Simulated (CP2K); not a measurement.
**GFN1-xTB run of C5H9N (valeronitrile)**

What is the energy change on altering one bond length of C5H9N (valeronitrile) at GFN1-xTB? 

Program for the calculation: CP2K 2026.2.

2 further runs of the same task are left out: 1 that didn't finish, 1 set aside as unsound or not needed.

### Step 1. The molecule

C5H9N: 15 atoms, total charge 0, spin state singlet. As SMILES, `CCCCC#N`. The coordinates come from a GFN2-xTB relaxation. This is one conformer, not always the lowest.

Bond lengths: C1–C2 1.523 Å, C2–C3 1.527 Å, C3–C4 1.534 Å, C4–C5 1.440 Å, C5–N6 1.143 Å, C1–H7 1.087 Å, C1–H8 1.088 Å, C1–H9 1.088 Å, C2–H10 1.092 Å, C2–H11 1.093 Å, C3–H12 1.093 Å, C3–H13 1.093 Å, C4–H14 1.094 Å, C4–H15 1.094 Å. Some angles: C1–C2–C3 111.6°, C2–C3–C4 111.9°, C3–C4–C5 111.1°, C4–C5–N6 179.3°, C1–C2–H10 109.5°, C1–C2–H11 109.4°, C3–C2–H10 109.2°, C3–C2–H11 109.4°, C2–C1–H7 110.5°, C2–C1–H8 110.5°.

### Step 2. The energy at GFN1-xTB

File run.inp:

```
&global
  project_name run
  run_type ENERGY
  print_level MEDIUM
&end

&force_eval
  method Quickstep
  &dft
    charge 0
    multiplicity 1
    &qs
      method XTB
      eps_default 1.0E-10
      &xtb
        gfn_type 1
        check_atomic_charges F
      &end
    &end
    &poisson
      periodic NONE
      poisson_solver ANALYTIC
    &end
    ! SCF settings
    &scf
      scf_guess ATOMIC
      eps_scf 1.0E-07
      max_scf 50
      &ot ON
        minimizer DIIS
        preconditioner FULL_SINGLE_INVERSE
      &end
      &outer_scf
        eps_scf 1.0E-07
        max_scf 5
      &end
    &end
    ! extra output
    &print
      &moments
        periodic F
        reference COM
        max_moment 1
      &end
      &mo_cubes
        nlumo 5
        nhomo -1
        write_cube F
      &end
      &hirshfeld OFF
      &end
    &end
  &end
  ! structure
  &subsys
    &cell
      abc [angstrom] 19.9 19.9 21.2
      periodic NONE
    &end
    &coord
      C     -1.117560     1.206930    -1.335600
      C     -0.764590     0.345060    -0.130530
      C      0.553300    -0.398050    -0.337320
      C      0.919630    -1.262100     0.876600
      C      1.161110    -0.447660     2.039940
      N      1.355890     0.209610     2.954610
      H     -2.061700     1.720310    -1.172550
      H     -0.346430     1.954250    -1.509350
      H     -1.209450     0.595110    -2.231090
      H     -0.685610     0.975090     0.758480
      H     -1.565020    -0.378610     0.045000
      H      0.476650    -1.043770    -1.215390
      H      1.352890     0.323630    -0.520080
      H      0.106430    -1.957500     1.104900
      H      1.824460    -1.842300     0.672380
    &end
    &topology
      &center_coordinates
      &end
    &end
  &end
&end
```

Started as:

```bash
$ OMP_NUM_THREADS=1 cp2k.psmp run.inp > run.out
```

Output:

```text
CP2K| version string:                                       CP2K version 2026.2
[...]
 GLOBAL| Method name                                                        CP2K
[...]
 GLOBAL| Run type                                                         ENERGY
[...]
                             - Atoms:                                         15
[...]
                             - Spherical basis functions:                     42
[...]
 Number of electrons:                                                         34
[...]
     1 OT DIIS     0.80E-01    0.0     0.12254846       -18.4441606327 -1.84E+01
[...]
    15 OT DIIS     0.80E-01    0.0     0.00000005       -18.5913326604 -1.31E-12
  *** SCF run converged in    15 steps ***
[...]
 TB_DIPOLE| Moment [Debye]         -0.65047447      -1.25349504      -2.38507877
 TB_DIPOLE| Derivative [a.u.]       0.00000000       0.00000000       0.00000000
[...]
 ENERGY| Total FORCE_EVAL ( QS ) energy [hartree]            -18.591332660386637
[...]
```

Run time: 1.6 s. Hardware: 1 thread of Intel Xeon Platinum 8375C at 2.90GHz (Ice Lake), shared host; peak memory 0.2 GiB.

### Step 3. The distorted shape, same level

File gas.inp:

```
&GLOBAL
  PROJECT_NAME gas
  RUN_TYPE ENERGY
  PRINT_LEVEL MEDIUM
&END GLOBAL

&FORCE_EVAL
  METHOD Quickstep
  &DFT
    &QS
      METHOD XTB
      EPS_DEFAULT 1.0E-10
      &XTB
        GFN_TYPE 1
        CHECK_ATOMIC_CHARGES F
      &END XTB
    &END QS
    &POISSON
      PERIODIC NONE
      POISSON_SOLVER ANALYTIC
    &END POISSON
    ! SCF settings
    &SCF
      SCF_GUESS ATOMIC
      EPS_SCF 1.0E-07
      MAX_SCF 50
      &OT
        MINIMIZER DIIS
        PRECONDITIONER FULL_SINGLE_INVERSE
      &END OT
      &OUTER_SCF
        EPS_SCF 1.0E-07
        MAX_SCF 5
      &END OUTER_SCF
    &END SCF
    &PRINT
      &MOMENTS
        PERIODIC F
        REFERENCE COM
        MAX_MOMENT 1
      &END MOMENTS
      &MO_CUBES
        NLUMO 5
        NHOMO -1
        WRITE_CUBE F
      &END MO_CUBES
      &HIRSHFELD OFF
      &END HIRSHFELD
    &END PRINT
  &END DFT
  ! structure
  &SUBSYS
    &CELL
      ABC 19.9 19.8 21.2
      PERIODIC NONE
    &END CELL
    &COORD
      C     -1.040430     1.281678    -1.352979
      C     -0.687460     0.419808    -0.147909
      C      0.630430    -0.323302    -0.354699
      C      0.996760    -1.187352     0.859221
      C      1.238240    -0.372912     2.022561
      N      1.433020     0.284358     2.937231
      H     -1.984570     1.795058    -1.189929
      H     -0.346430     1.954250    -1.509350
      H     -1.132320     0.669858    -2.248469
      H     -0.608480     1.049838     0.741101
      H     -1.487890    -0.303862     0.027621
      H      0.553780    -0.969022    -1.232769
      H      1.430020     0.398378    -0.537459
      H      0.183560    -1.882752     1.087521
      H      1.901590    -1.767552     0.655001
    &END COORD
    &TOPOLOGY
      &CENTER_COORDINATES
      &END CENTER_COORDINATES
    &END TOPOLOGY
  &END SUBSYS
&END FORCE_EVAL
```

Started as:

```bash
$ OMP_NUM_THREADS=1 cp2k.psmp -i gas.inp > gas.out 2>&1
```

Output:

```text
CP2K| version string:                                       CP2K version 2026.2
[...]
 GLOBAL| Method name                                                        CP2K
[...]
 GLOBAL| Run type                                                         ENERGY
[...]
                             - Atoms:                                         15
[...]
                             - Spherical basis functions:                     42
[...]
 Number of electrons:                                                         34
[...]
     1 OT DIIS     0.80E-01    0.0     0.12251543       -18.4346404903 -1.84E+01
[...]
    15 OT DIIS     0.80E-01    0.0     0.00000005       -18.5817737397 -1.37E-12
  *** SCF run converged in    15 steps ***
[...]
 TB_DIPOLE| Moment [Debye]         -0.62656689      -1.21680785      -2.40371464
 TB_DIPOLE| Derivative [a.u.]       0.00000000       0.00000000       0.00000000
[...]
 ENERGY| Total FORCE_EVAL ( QS ) energy [hartree]            -18.581773739663127
[...]
```

It took 1.4 s on 1 thread of Intel Xeon Platinum 8375C at 2.90GHz (Ice Lake), shared host; peak memory 0.2 GiB.

### Step 4. Summary of results

At GFN1-xTB:

| quantity | value |
| --- | --- |
| first shape: total energy | -18.59133 Eh |
| first shape: dipole moment (from atomic charges alone) | 2.77 D |
| first shape: HOMO energy | -12.92 eV |
| first shape: dispersion energy | -13.83 kJ/mol |
| distorted shape: total energy | -18.58177 Eh |
| distorted shape: dipole moment (from atomic charges alone) | 2.77 D |
| distorted shape: HOMO energy | -12.92 eV |
| distorted shape: dispersion energy | -13.84 kJ/mol |
| energy change with the C1–H8 bond shortened from 1.088 to 0.979 Å | 0.260 eV |

What this shows: With the C1–H8 bond shortened from 1.088 to 0.979 Å the energy rises by 0.26 eV (25.1 kJ/mol). The first shape isn't relaxed at this level, so the change isn't measured from a minimum. The dipole (first shape) comes from point charges on the atoms alone, without atomic dipoles, so it is partial. The dipole (distorted shape) comes from point charges on the atoms alone, without atomic dipoles, so it is partial.
